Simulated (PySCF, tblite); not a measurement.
# C₂H₃NS: bond homolysis, EPR parameters, part 2 of 3

tblite 0.8.0 and PySCF 2.14.0. Atoms count from 0.

## (16) Single point (HS radical): M06-2X/def2-TZVP

Geometry: PBE0-D3(BJ)/def2-SVP.

Job settings and geometry (Å):

```
{"job": {"kind": "sp", "xc": "M06-2X", "basis": "def2-TZVP", "grid": 3}, "charge": 0, "multiplicity": 2}
S     -1.511540    -0.128155    -0.703820
H     -1.702754    -1.124136     0.193211
```

Log:

```text
coarse grid: 8792 points
cycle   1  E = -398.7235470025  dE = -1.384e-01  |g| = 1.025e-01  |ddm| = 6.906e-01
cycle   2  E = -398.7298074654  dE = -6.260e-03  |g| = 4.413e-02  |ddm| = 1.214e-01
cycle   3  E = -398.7310299678  dE = -1.223e-03  |g| = 1.271e-02  |ddm| = 4.613e-02
cycle   4  E = -398.7311324274  dE = -1.025e-04  |g| = 2.638e-03  |ddm| = 1.375e-02
cycle   5  E = -398.7311380857  dE = -5.658e-06  |g| = 7.348e-04  |ddm| = 3.659e-03
final grid: 28688 points
cycle   6  E = -398.7307786161  dE = -3.004e-06  |g| = 4.001e-04  |ddm| = 2.505e-03
cycle   7  E = -398.7307787422  dE = -1.261e-07  |g| = 1.391e-04  |ddm| = 4.886e-04
cycle   8  E = -398.7307787631  dE = -2.092e-08  |g| = 7.723e-05  |ddm| = 2.276e-04
cycle   9  E = -398.7307787689  dE = -5.756e-09  |g| = 2.321e-05  |ddm| = 9.802e-05
converged SCF energy = -398.7307787689
```

It took 0.88 s on 1 thread of Arm Neoverse V1, shared host.

## (17) Optimising the geometry with GFN2-xTB

This step treats CN radical, labelled `[C]#N` (the label fixes atoms and charge, not where charge and spin sit).

Job settings and geometry (Å):

```
{"job": {"kind": "relax", "xc": "GFN2-xTB", "basis": "xTB"}, "charge": 0, "multiplicity": 2}
N      2.015100    -1.160700    -0.071300
C      1.115400    -0.386700    -0.057500
```

Log:

```text
step      E/eV     max force
  0    -133.07092    5.715
  1    -132.12313   22.435
  2    -133.20546    2.259
  3    -133.22378    0.798
  4    -133.22622    0.054
  5    -133.22623    0.001
```

The steps of the relaxation: (the energy doesn't fall at every step)

| step | energy from step 0 (eV) | largest force (eV/Å) |
| --- | --- | --- |
| 0 | 0.0000 | 5.7150 |
| 1 | 0.9478 | 22.4345 |
| 2 | -0.1345 | 2.2586 |
| 3 | -0.1529 | 0.7985 |
| 4 | -0.1553 | 0.0539 |
| 5 | -0.1553 | 0.0014 |

The bond:

| bond | before (Å) | after (Å) | change (Å) |
| --- | --- | --- | --- |
| N0–C1 | 1.187 | 1.136 | -0.051 |

The end geometry stands in the next job.

## (18) Vibrational analysis with GFN2-xTB

Job settings and geometry (Å):

```
{"job": {"kind": "ir", "xc": "GFN2-xTB", "basis": "xTB"}, "charge": 0, "multiplicity": 2}
N      1.995740    -1.143995    -0.071012
C      1.134826    -0.403343    -0.057831
```

Log:

```text
mode    cm-1     km/mol
  1    2371.4      1.13
ZPE 14.184  H(298)-E 22.861  G(298)-E -37.384 kJ/mol  S 202.06 J/(mol K)
```

The strongest bands and the atoms that carry them (share of the mass-weighted mode):

| cm⁻¹ | km/mol | atoms |
| --- | --- | --- |
| 2371 | 1.1 | C1 54 %, N0 46 % |

## (19) Optimising the geometry at PBE0-D3(BJ)/def2-SVP

This step treats CN radical, labelled `[C]#N` (the label fixes atoms and charge, not where charge and spin sit).

Job settings and geometry (Å):

```
{"job": {"xc": "PBE0", "basis": "def2-SVP", "d3": "d3bj", "grid": 1, "kind": "geom"}, "charge": 0, "multiplicity": 2}
N      1.995740    -1.143995    -0.071012
C      1.134826    -0.403343    -0.057831
```

Log:

```text
step   0  E = -92.52390482  max force = 0.059823
step   1  E = -92.52616244  max force = 0.001563
step   2  E = -92.52616435  max force = 0.000210
optimisation converged
```

Wall time 0.84 s (1 thread of Arm Neoverse V1, shared host).

Step by step:

| step | energy from step 0 (eV) | largest force component (eV/Å) |
| --- | --- | --- |
| 0 | 0.0000 | 3.0762 |
| 1 | -0.0614 | 0.0804 |
| 2 | -0.0615 | 0.0108 |

The bond:

| bond | before (Å) | after (Å) | change (Å) |
| --- | --- | --- | --- |
| N0–C1 | 1.136 | 1.167 | +0.031 |

The end geometry stands in the next job.

| at the end point | value |
| --- | --- |
| point group (found at 0.08 Å tolerance) | Cinfv |
| rotational constants (GHz, main isotopes) | 57.424, 57.424 |
| dipole moment (D) | 1.45 |
| ⟨S²⟩ | 0.765 |

## (20) Harmonic vibrations (CN radical): PBE0-D3(BJ)/def2-SVP

Job settings and geometry (Å):

```
{"job": {"xc": "PBE0", "basis": "def2-SVP", "d3": "d3bj", "grid": 2, "kind": "hessian"}, "charge": 0, "multiplicity": 2}
N      2.006506    -1.155461    -0.070931
C      1.124052    -0.391919    -0.057817
```

Log:

```text
coarse grid: 2152 points
cycle   1  E = -92.4783650778  dE =  1.451e-01  |g| = 2.590e-01  |ddm| = 1.249e+00
cycle   2  E = -92.1660373218  dE =  3.123e-01  |g| = 8.579e-01  |ddm| = 7.360e-01
cycle   3  E = -92.5139527695  dE = -3.479e-01  |g| = 1.967e-02  |ddm| = 5.563e-01
cycle   4  E = -92.5145857256  dE = -6.330e-04  |g| = 1.166e-02  |ddm| = 5.032e-02
cycle   5  E = -92.5148474682  dE = -2.617e-04  |g| = 8.022e-03  |ddm| = 2.731e-02
cycle   6  E = -92.5150169316  dE = -1.695e-04  |g| = 3.900e-03  |ddm| = 2.567e-02
cycle   7  E = -92.5150938917  dE = -7.696e-05  |g| = 1.564e-03  |ddm| = 2.814e-02
cycle   8  E = -92.5150981886  dE = -4.297e-06  |g| = 5.419e-04  |ddm| = 3.767e-03
final grid: 22200 points
cycle   9  E = -92.5261649220  dE =  7.274e-07  |g| = 3.138e-03  |ddm| = 4.500e-03
cycle  10  E = -92.5261350142  dE =  2.991e-05  |g| = 8.710e-03  |ddm| = 7.253e-03
cycle  11  E = -92.5261692224  dE = -3.421e-05  |g| = 4.399e-04  |ddm| = 5.682e-03
cycle  12  E = -92.5261693349  dE = -1.125e-07  |g| = 8.072e-05  |ddm| = 4.157e-04
cycle  13  E = -92.5261693522  dE = -1.729e-08  |g| = 2.858e-05  |ddm| = 2.387e-04
cycle  14  E = -92.5261693559  dE = -3.665e-09  |g| = 1.433e-05  |ddm| = 1.196e-04
cycle  15  E = -92.5261693571  dE = -1.212e-09  |g| = 7.593e-06  |ddm| = 8.024e-05
cycle  16  E = -92.5261693574  dE = -3.524e-10  |g| = 1.167e-06  |ddm| = 6.624e-05
cycle  17  E = -92.5261693575  dE = -6.793e-12  |g| = 6.527e-07  |ddm| = 6.432e-06
converged SCF energy = -92.5261693575

mode    cm-1
  1    2216.9
ZPE 13.260  H(298)-E 21.937  G(298)-E -38.443 kJ/mol  S 202.51 J/(mol K)
```

Run time: 2.5 s. Hardware: 1 thread of Arm Neoverse V1, shared host.

Zero-point energy 13.26 kJ/mol (xTB gave 14.18).

## (21) Geometry optimisation with GFN2-xTB

This step treats CH₃S radical, labelled `[CH2]S` (the label fixes atoms and charge, not where charge and spin sit).

Job settings and geometry (Å):

```
{"job": {"kind": "relax", "xc": "GFN2-xTB", "basis": "xTB"}, "charge": 0, "multiplicity": 2}
C      0.023900     0.526500     0.021000
S     -1.541700    -0.121600    -0.714300
H      0.263700     1.423300    -0.560100
H     -0.152200     0.871500     1.045300
H     -1.691700    -1.128400     0.220300
```

Log:

```text
step      E/eV     max force
  0    -185.40004    2.802
  1    -185.59016    1.908
  2    -185.70736    1.277
  3    -185.73709    0.554
  4    -185.76826    0.447
  5    -185.79291    0.398
  6    -185.79793    0.180
  7    -185.79985    0.134
  8    -185.80113    0.139
  9    -185.80283    0.136
 10    -185.80408    0.088
 11    -185.80486    0.092
 12    -185.80568    0.090
 13    -185.80646    0.121
 14    -185.80710    0.104
 15    -185.80795    0.075
 16    -185.80847    0.060
 17    -185.80868    0.044
 18    -185.80882    0.052
 19    -185.80902    0.058
 20    -185.80929    0.069
 21    -185.80953    0.050
 22    -185.80964    0.032
 23    -185.80969    0.028
 24    -185.80975    0.034
 25    -185.80981    0.034
 26    -185.80984    0.018
 27    -185.80985    0.003
```

The steps of the relaxation:

| step | energy from step 0 (eV) | largest force (eV/Å) |
| --- | --- | --- |
| 0 | 0.0000 | 2.8022 |
| 1 | -0.1901 | 1.9081 |
| 2 | -0.3073 | 1.2770 |
| 3 | -0.3371 | 0.5542 |
| 4 | -0.3682 | 0.4473 |
| 5 | -0.3929 | 0.3978 |
| 6 | -0.3979 | 0.1801 |
| 7 | -0.3998 | 0.1344 |
| 8 | -0.4011 | 0.1389 |
| 9 | -0.4028 | 0.1356 |
| 10 | -0.4040 | 0.0882 |
| 11 | -0.4048 | 0.0918 |
| 12 | -0.4056 | 0.0898 |
| 13 | -0.4064 | 0.1206 |
| 14 | -0.4071 | 0.1041 |
| 15 | -0.4079 | 0.0751 |
| 16 | -0.4084 | 0.0598 |
| 17 | -0.4086 | 0.0436 |
| 18 | -0.4088 | 0.0517 |
| 19 | -0.4090 | 0.0584 |
| 20 | -0.4093 | 0.0690 |
| 21 | -0.4095 | 0.0504 |
| 22 | -0.4096 | 0.0320 |
| 23 | -0.4096 | 0.0279 |
| 24 | -0.4097 | 0.0335 |
| 25 | -0.4098 | 0.0344 |
| 26 | -0.4098 | 0.0181 |
| 27 | -0.4098 | 0.0030 |

Distances of close pairs at the start and the end, largest changes first:

| bond | before (Å) | after (Å) | change (Å) |
| --- | --- | --- | --- |
| C0–S1 | 1.847 | 1.711 | -0.136 |
| S1–H4 | 1.382 | 1.335 | -0.047 |
| C0–H3 | 1.095 | 1.070 | -0.025 |
| C0–H2 | 1.095 | 1.071 | -0.024 |

The final coordinates are the input of the step that follows.

## (22) Infrared spectrum with GFN2-xTB

Job settings and geometry (Å):

```
{"job": {"kind": "ir", "xc": "GFN2-xTB", "basis": "xTB"}, "charge": 0, "multiplicity": 2}
C     -0.152077     0.657609     0.003578
S     -1.426246    -0.204860    -0.744259
H      0.291180     1.428650    -0.592956
H     -0.112187     0.714114     1.071654
H     -1.698777    -1.024207     0.274291
```

Log:

```text
mode    cm-1     km/mol
  1     342.8      5.63
  2     487.4     72.39
  3     786.2      3.79
  4     892.4      3.41
  5     997.9      4.97
  6    1341.0      7.18
  7    2396.6    135.33
  8    3134.7      4.16
  9    3193.9      9.66
ZPE 81.184  H(298)-E 93.168  G(298)-E 16.985 kJ/mol  S 255.52 J/(mol K)
```

Which atoms move in the most intense modes:

| cm⁻¹ | km/mol | atoms |
| --- | --- | --- |
| 343 | 5.6 | H3 47 %, H4 41 % |
| 487 | 72.4 | H2 58 %, C0 18 %, H3 16 % |
| 786 | 3.8 | H4 52 %, H2 26 %, H3 15 % |
| 998 | 5.0 | H4 36 %, H3 26 %, H2 19 %, C0 15 % |
| 1341 | 7.2 | H2 47 %, H3 42 %, C0 10 % |
| 2397 | 135.3 | H4 97 % |
| 3135 | 4.2 | H3 60 %, H2 37 % |
| 3194 | 9.7 | H2 56 %, H3 33 %, C0 11 % |

## (23) Optimising the geometry at PBE0-D3(BJ)/def2-SVP

This step treats CH3S radical, labelled `[CH2]S` (the label fixes atoms and charge, not where charge and spin sit).

Job settings and geometry (Å):

```
{"job": {"xc": "PBE0", "basis": "def2-SVP", "d3": "d3bj", "grid": 1, "kind": "geom"}, "charge": 0, "multiplicity": 2}
C     -0.152077     0.657609     0.003578
S     -1.426246    -0.204860    -0.744259
H      0.291180     1.428650    -0.592956
H     -0.112187     0.714114     1.071654
H     -1.698777    -1.024207     0.274291
```

Log:

```text
step   0  E = -437.69423579  max force = 0.015296
step   1  E = -437.69519515  max force = 0.002265
step   2  E = -437.69524245  max force = 0.000632
step   3  E = -437.69526101  max force = 0.000707
step   4  E = -437.69527370  max force = 0.000293
optimisation converged
```

Wall time 3.9 s (1 thread of Arm Neoverse V1, shared host).

Relaxation path:

| step | energy from step 0 (eV) | largest force component (eV/Å) |
| --- | --- | --- |
| 0 | 0.0000 | 0.7866 |
| 1 | -0.0261 | 0.1165 |
| 2 | -0.0274 | 0.0325 |
| 3 | -0.0279 | 0.0364 |
| 4 | -0.0282 | 0.0151 |

Close pairs (by a distance rule), those that changed most:

| bond | before (Å) | after (Å) | change (Å) |
| --- | --- | --- | --- |
| C0–H3 | 1.070 | 1.090 | +0.019 |
| C0–H2 | 1.071 | 1.090 | +0.019 |
| S1–H4 | 1.335 | 1.350 | +0.014 |
| C0–S1 | 1.711 | 1.722 | +0.011 |

The end geometry stands in the next job.

| at the end point | value |
| --- | --- |
| point group (found at 0.08 Å tolerance) | C1 |
| rotational constants (GHz, main isotopes) | 142.1, 15.507, 14.008 |
| dipole moment (D) | 1.03 |
| ⟨S²⟩ | 0.755 |

## (24) Harmonic vibrations (CH3S radical): PBE0-D3(BJ)/def2-SVP

Job settings and geometry (Å):

```
{"job": {"xc": "PBE0", "basis": "def2-SVP", "d3": "d3bj", "grid": 2, "kind": "hessian"}, "charge": 0, "multiplicity": 2}
C     -0.180792     0.687193     0.010361
S     -1.422071    -0.220347    -0.765266
H      0.321638     1.435932    -0.602203
H     -0.058797     0.681465     1.093062
H     -1.756210    -1.010472     0.276679
```

Log:

```text
coarse grid: 4576 points
cycle   1  E = -437.6404732562  dE =  1.961e-02  |g| = 1.271e-01  |ddm| = 1.548e+00
cycle   2  E = -437.6421374954  dE = -1.664e-03  |g| = 1.375e-01  |ddm| = 2.834e-01
cycle   3  E = -437.6530754932  dE = -1.094e-02  |g| = 2.194e-02  |ddm| = 1.469e-01
cycle   4  E = -437.6534399039  dE = -3.644e-04  |g| = 1.222e-02  |ddm| = 4.040e-02
cycle   5  E = -437.6535495461  dE = -1.096e-04  |g| = 2.773e-03  |ddm| = 2.043e-02
cycle   6  E = -437.6535601539  dE = -1.061e-05  |g| = 1.078e-03  |ddm| = 6.019e-03
cycle   7  E = -437.6535616317  dE = -1.478e-06  |g| = 2.001e-04  |ddm| = 2.615e-03
final grid: 39072 points
cycle   8  E = -437.6952801914  dE = -6.562e-06  |g| = 3.343e-03  |ddm| = 1.108e-02
cycle   9  E = -437.6952757787  dE =  4.413e-06  |g| = 4.353e-03  |ddm| = 7.917e-03
cycle  10  E = -437.6952864107  dE = -1.063e-05  |g| = 2.744e-04  |ddm| = 4.634e-03
cycle  11  E = -437.6952864597  dE = -4.900e-08  |g| = 6.205e-05  |ddm| = 3.719e-04
cycle  12  E = -437.6952864628  dE = -3.100e-09  |g| = 2.511e-05  |ddm| = 9.733e-05
cycle  13  E = -437.6952864634  dE = -5.941e-10  |g| = 4.583e-06  |ddm| = 5.546e-05
cycle  14  E = -437.6952864634  dE = -2.166e-11  |g| = 1.053e-06  |ddm| = 1.146e-05
converged SCF energy = -437.6952864634

mode    cm-1
  1     210.6
  2     368.2
  3     779.8
  4     866.2
  5    1064.4
  6    1381.9
  7    2719.6
  8    3195.9
  9    3336.6
ZPE 83.278  H(298)-E 95.999  G(298)-E 18.207 kJ/mol  S 260.92 J/(mol K)
```

It took 16 s on 1 thread of Arm Neoverse V1, shared host; peak memory 0.72 GiB.

Zero-point energy 83.28 kJ/mol (xTB gave 81.18).

## (25) Single point (CN radical): M06-2X/def2-TZVP

Geometry: PBE0-D3(BJ)/def2-SVP.

Job settings and geometry (Å):

```
{"job": {"kind": "sp", "xc": "M06-2X", "basis": "def2-TZVP", "grid": 3}, "charge": 0, "multiplicity": 2}
N      2.006506    -1.155461    -0.070931
C      1.124052    -0.391919    -0.057817
```

Log:

```text
coarse grid: 10304 points
cycle   1  E = -92.6741804931  dE =  1.324e-01  |g| = 2.427e-01  |ddm| = 9.126e-01
cycle   2  E = -92.5754137285  dE =  9.877e-02  |g| = 5.508e-01  |ddm| = 4.044e-01
cycle   3  E = -92.7067560510  dE = -1.313e-01  |g| = 3.535e-02  |ddm| = 2.495e-01
cycle   4  E = -92.7080179841  dE = -1.262e-03  |g| = 1.739e-02  |ddm| = 4.007e-02
cycle   5  E = -92.7089700139  dE = -9.520e-04  |g| = 1.609e-02  |ddm| = 3.949e-02
cycle   6  E = -92.7099134403  dE = -9.434e-04  |g| = 1.119e-02  |ddm| = 4.425e-02
cycle   7  E = -92.7108367683  dE = -9.233e-04  |g| = 9.716e-03  |ddm| = 9.781e-02
cycle   8  E = -92.7108559615  dE = -1.919e-05  |g| = 2.398e-03  |ddm| = 1.985e-02
cycle   9  E = -92.7108749837  dE = -1.902e-05  |g| = 4.008e-03  |ddm| = 2.217e-02
cycle  10  E = -92.7108916541  dE = -1.667e-05  |g| = 5.761e-04  |ddm| = 7.417e-03
cycle  11  E = -92.7108924828  dE = -8.288e-07  |g| = 5.510e-04  |ddm| = 2.289e-03
final grid: 28024 points
cycle  12  E = -92.7112031685  dE = -3.504e-06  |g| = 4.874e-04  |ddm| = 7.564e-03
cycle  13  E = -92.7112033093  dE = -1.408e-07  |g| = 1.978e-04  |ddm| = 6.603e-04
cycle  14  E = -92.7112033064  dE =  2.813e-09  |g| = 3.252e-04  |ddm| = 2.790e-04
cycle  15  E = -92.7112033563  dE = -4.985e-08  |g| = 4.703e-05  |ddm| = 1.688e-04
cycle  16  E = -92.7112033635  dE = -7.201e-09  |g| = 2.347e-05  |ddm| = 1.160e-04
converged SCF energy = -92.7112033635
```

Run time: 1.9 s. Hardware: 1 thread of Arm Neoverse V1, shared host.

## (26) Single point (CH3S radical): M06-2X/def2-TZVP

Geometry: PBE0-D3(BJ)/def2-SVP.

Job settings and geometry (Å):

```
{"job": {"kind": "sp", "xc": "M06-2X", "basis": "def2-TZVP", "grid": 3}, "charge": 0, "multiplicity": 2}
C     -0.180792     0.687193     0.010361
S     -1.422071    -0.220347    -0.765266
H      0.321638     1.435932    -0.602203
H     -0.058797     0.681465     1.093062
H     -1.756210    -1.010472     0.276679
```

Log:

```text
coarse grid: 18912 points
cycle   1  E = -438.0102244553  dE =  5.462e-02  |g| = 1.154e-01  |ddm| = 1.145e+00
cycle   2  E = -438.0189193603  dE = -8.695e-03  |g| = 5.938e-02  |ddm| = 1.588e-01
cycle   3  E = -438.0209840347  dE = -2.065e-03  |g| = 2.220e-02  |ddm| = 6.174e-02
cycle   4  E = -438.0213668136  dE = -3.828e-04  |g| = 9.764e-03  |ddm| = 2.210e-02
cycle   5  E = -438.0214579167  dE = -9.110e-05  |g| = 4.130e-03  |ddm| = 1.164e-02
cycle   6  E = -438.0214926877  dE = -3.477e-05  |g| = 2.036e-03  |ddm| = 7.449e-03
cycle   7  E = -438.0215016952  dE = -9.008e-06  |g| = 5.401e-04  |ddm| = 5.093e-03
final grid: 62424 points
cycle   8  E = -438.0211909713  dE = -4.765e-06  |g| = 1.113e-03  |ddm| = 4.551e-03
cycle   9  E = -438.0211914221  dE = -4.508e-07  |g| = 6.355e-04  |ddm| = 1.422e-03
cycle  10  E = -438.0211916319  dE = -2.098e-07  |g| = 2.204e-04  |ddm| = 6.047e-04
cycle  11  E = -438.0211916900  dE = -5.815e-08  |g| = 9.846e-05  |ddm| = 3.117e-04
cycle  12  E = -438.0211917141  dE = -2.406e-08  |g| = 4.566e-05  |ddm| = 2.344e-04
cycle  13  E = -438.0211917180  dE = -3.951e-09  |g| = 1.382e-05  |ddm| = 1.019e-04
converged SCF energy = -438.0211917180
```

Run time: 5.2 s. Hardware: 1 thread of Arm Neoverse V1, shared host.

## (27) Geometry optimisation with GFN2-xTB

This step treats C₂H₂NS radical, labelled `N#CC[S]` (the label fixes atoms and charge, not where charge and spin sit).

Job settings and geometry (Å):

```
{"job": {"kind": "relax", "xc": "GFN2-xTB", "basis": "xTB"}, "charge": 0, "multiplicity": 2}
N      2.015100    -1.160700    -0.071300
C      1.115400    -0.386700    -0.057500
C      0.025100     0.525000     0.029500
S     -1.533500    -0.115700    -0.711900
H      0.243000     1.427100    -0.551900
H     -0.160700     0.855200     1.057200
```

Log:

```text
step      E/eV     max force
  0    -309.41665    5.027
  1    -308.70799   19.354
  2    -309.53189    1.789
  3    -309.54753    0.706
  4    -309.55678    0.580
  5    -309.56079    0.571
  6    -309.56512    0.220
  7    -309.56623    0.110
  8    -309.56714    0.157
  9    -309.56761    0.125
 10    -309.56799    0.067
 11    -309.56832    0.068
 12    -309.56863    0.100
 13    -309.56886    0.075
 14    -309.56904    0.047
 15    -309.56922    0.069
 16    -309.56939    0.081
 17    -309.56950    0.056
 18    -309.56955    0.021
 19    -309.56959    0.038
 20    -309.56962    0.045
 21    -309.56964    0.026
 22    -309.56965    0.006
```

The steps of the relaxation: (the energy doesn't fall at every step)

| step | energy from step 0 (eV) | largest force (eV/Å) |
| --- | --- | --- |
| 0 | 0.0000 | 5.0271 |
| 1 | 0.7087 | 19.3538 |
| 2 | -0.1152 | 1.7895 |
| 3 | -0.1309 | 0.7056 |
| 4 | -0.1401 | 0.5798 |
| 5 | -0.1441 | 0.5715 |
| 6 | -0.1485 | 0.2197 |
| 7 | -0.1496 | 0.1097 |
| 8 | -0.1505 | 0.1572 |
| 9 | -0.1510 | 0.1250 |
| 10 | -0.1513 | 0.0671 |
| 11 | -0.1517 | 0.0685 |
| 12 | -0.1520 | 0.0997 |
| 13 | -0.1522 | 0.0751 |
| 14 | -0.1524 | 0.0469 |
| 15 | -0.1526 | 0.0686 |
| 16 | -0.1527 | 0.0813 |
| 17 | -0.1529 | 0.0562 |
| 18 | -0.1529 | 0.0211 |
| 19 | -0.1529 | 0.0382 |
| 20 | -0.1530 | 0.0453 |
| 21 | -0.1530 | 0.0264 |
| 22 | -0.1530 | 0.0063 |

Distances of close pairs at the start and the end, largest changes first:

| bond | before (Å) | after (Å) | change (Å) |
| --- | --- | --- | --- |
| N0–C1 | 1.187 | 1.142 | -0.045 |
| C2–S3 | 1.841 | 1.812 | -0.029 |
| C1–C2 | 1.424 | 1.437 | +0.013 |
| C2–H5 | 1.095 | 1.093 | -0.002 |
| C2–H4 | 1.095 | 1.093 | -0.002 |

The end geometry stands in the next job.

## (28) Harmonic vibrations with GFN2-xTB

Job settings and geometry (Å):

```
{"job": {"kind": "ir", "xc": "GFN2-xTB", "basis": "xTB"}, "charge": 0, "multiplicity": 2}
N      1.953802    -1.150136    -0.094062
C      1.107257    -0.385645    -0.039627
C      0.025641     0.559030     0.017325
S     -1.481875    -0.161920    -0.683863
H      0.278028     1.450981    -0.561514
H     -0.178394     0.831915     1.055715
```

Log:

```text
mode    cm-1     km/mol
  1     160.0      5.91
  2     363.5      1.70
  3     478.9      1.35
  4     727.4     20.61
  5     792.1      7.16
  6     985.0      4.68
  7    1056.5      2.57
  8    1158.0      8.76
  9    1354.4     17.18
 10    2406.6    186.99
 11    2948.1      0.15
 12    2953.3      0.43
ZPE 92.015  H(298)-E 105.852  G(298)-E 18.620 kJ/mol  S 292.58 J/(mol K)
```

The strongest bands and the atoms that carry them (share of the mass-weighted mode):

| cm⁻¹ | km/mol | atoms |
| --- | --- | --- |
| 160 | 5.9 | N0 42 %, S3 32 %, C2 15 % |
| 727 | 20.6 | C2 62 %, S3 25 % |
| 792 | 7.2 | H5 31 %, H4 31 %, C2 28 % |
| 985 | 4.7 | C2 44 %, N0 23 %, H5 11 %, H4 11 % |
| 1056 | 2.6 | H4 45 %, H5 45 % |
| 1158 | 8.8 | H5 36 %, H4 36 %, C2 25 % |
| 1354 | 17.2 | H5 45 %, H4 45 % |
| 2407 | 187.0 | C1 60 %, N0 40 % |

## (29) Geometry optimisation at PBE0-D3(BJ)/def2-SVP

This step treats C2H2NS radical, labelled `N#CC[S]` (the label fixes atoms and charge, not where charge and spin sit).

Settings changed since step 28:

```diff
@@ -1,2 +1,2 @@
-{"job": {"kind": "ir", "xc": "GFN2-xTB", "basis": "xTB"}, "charge": 0, "multiplicity": 2}
+{"job": {"xc": "PBE0", "basis": "def2-SVP", "d3": "d3bj", "grid": 1, "kind": "geom"}, "charge": 0, "multiplicity": 2}
 N      1.953802    -1.150136    -0.094062
```

Log:

```text
step   0  E = -529.77178900  max force = 0.029349
step   1  E = -529.77365104  max force = 0.005812
step   2  E = -529.77380933  max force = 0.001235
step   3  E = -529.77381510  max force = 0.000203
optimisation converged
```

Run time: 9.1 s. Hardware: 1 thread of Arm Neoverse V1, shared host.

Step by step:

| step | energy from step 0 (eV) | largest force component (eV/Å) |
| --- | --- | --- |
| 0 | 0.0000 | 1.5092 |
| 1 | -0.0507 | 0.2989 |
| 2 | -0.0550 | 0.0635 |
| 3 | -0.0551 | 0.0104 |

Close pairs (by a distance rule), those that changed most:

| bond | before (Å) | after (Å) | change (Å) |
| --- | --- | --- | --- |
| C1–C2 | 1.437 | 1.456 | +0.019 |
| N0–C1 | 1.142 | 1.157 | +0.015 |
| C2–S3 | 1.812 | 1.800 | -0.012 |
| C2–H5 | 1.093 | 1.104 | +0.012 |
| C2–H4 | 1.093 | 1.104 | +0.011 |

The next job starts from the end point, and lists it.

| at the end point | value |
| --- | --- |
| point group (found at 0.08 Å tolerance) | Cs |
| rotational constants (GHz, main isotopes) | 26.939, 3.113, 2.839 |
| dipole moment (D) | 3.35 |
| ⟨S²⟩ | 0.754 |

(Part 2 of 3 ends here.)
